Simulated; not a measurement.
We consider hcp Mg, described by HSE06 (PAW).

A relaxed, unreconstructed slab of the (0001) face has 4 atoms, two equal faces of 8.750 Å² each and an energy of -7695.6429 eV. A bulk cell of 2 atoms with the same orientation and in-plane k mesh has -3848.1437 eV. Energies are extrapolated to zero smearing. The geometries are from r²SCAN and weren't relaxed again under HSE06.

Settings: plane-wave cutoff 500 eV, 12×12×1 k mesh (along the axes of the cell as run), Fermi–Dirac smearing 0.1 eV, scalar-relativistic PAW data made under PBE.

Worked out: γ = (E_slab − N E_bulk per atom)/2A = [-7695.6429 − 4 × (-3848.1437/2)]/(2 × 8.750) = 0.0368 eV/Å². With 16.022 J/m² per eV/Å² this is 0.59 J/m², or 0.32 eV per surface cell and face.

Note: exact exchange on metals is sensitive to the k mesh and can open a false gap; the run warned that its exchange threshold was loose for the stress.
